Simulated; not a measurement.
Write a Python script for the program through its Python package that makes a single point from an input written key by key of C₄H₈ClO, SMILES CO[C](C)CCl. Use: B3LYP, cc-pVDZ basis, multiplicity 2.

`c4h8clo.yaml`
```yaml
crystal:
  periodic: [false, false, false]
  atoms:
    - { symbol: C, position_ang: [1.9986, -0.4756, 0.0599] }
    - { symbol: O, position_ang: [0.7856, -0.3579, 0.7604] }
    - { symbol: C, position_ang: [-0.1812, 0.0909, -0.1544] }
    - { symbol: C, position_ang: [-0.7273, 1.4447, 0.2987] }
    - { symbol: C, position_ang: [-1.2855, -0.9583, -0.299] }
    - { symbol: Cl, position_ang: [-2.3038, -0.6062, -1.7184] }
    - { symbol: H, position_ang: [1.9181, -1.2241, -0.7609] }
    - { symbol: H, position_ang: [2.3279, 0.5094, -0.3424] }
    - { symbol: H, position_ang: [2.7802, -0.83, 0.7628] }
    - { symbol: H, position_ang: [-1.4508, 1.8389, -0.4447] }
    - { symbol: H, position_ang: [0.1087, 2.1697, 0.3872] }
    - { symbol: H, position_ang: [-1.228, 1.3519, 1.2862] }
    - { symbol: H, position_ang: [-0.8264, -1.958, -0.4507] }
    - { symbol: H, position_ang: [-1.9161, -0.9953, 0.615] }
magnetization:
  spin_polarized: true
  initial_magnetization: 1
basis:
  gaussian: { orbitals: cc-pVDZ }
hamiltonian:
  xc: b3lyp
```

`deck_c4h8clo.py`:
```python
"""C4H8ClO through the session interface."""

import dft as az


def main() -> None:
    session = az.Session.from_deck("c4h8clo.yaml")
    r = session.plan(threads=1).execute().report

    print("reference energy %16.6f eV" % r["reference_energy_ev"])
    print("total energy     %16.6f eV" % r["free_energy_ev"])
    print("occupied orbitals outside the frozen core (up, down):", r["n_occupied"], " frozen:", r["n_frozen"], " virtual:", r["n_virtual"])
    symbols = ["C", "O", "C", "C", "C", "Cl", "H", "H", "H", "H", "H", "H", "H", "H"]


if __name__ == "__main__":
    main()
```

```console
$ python deck_c4h8clo.py
reference energy    -18846.855016 eV
total energy        -18846.855016 eV
occupied orbitals outside the frozen core (up, down): [29, 28]  frozen: 0  virtual: [99, 100]
```

Reading the output:
- Total energies depend on the basis set; only differences at equal settings carry meaning.
- The geometry is a force-field or estimated start, not a minimum of this method, and the basis set is short of its limit.
- The run takes the species as open-shell (spin multiplicity 2), which needn't be its ground state.
- Timing: 5.9 s on 1 thread of INTEL(R) XEON(R) PLATINUM 8581C CPU @ 2.30GHz (Emerald Rapids) (shared host), peak memory 0.45 GiB.
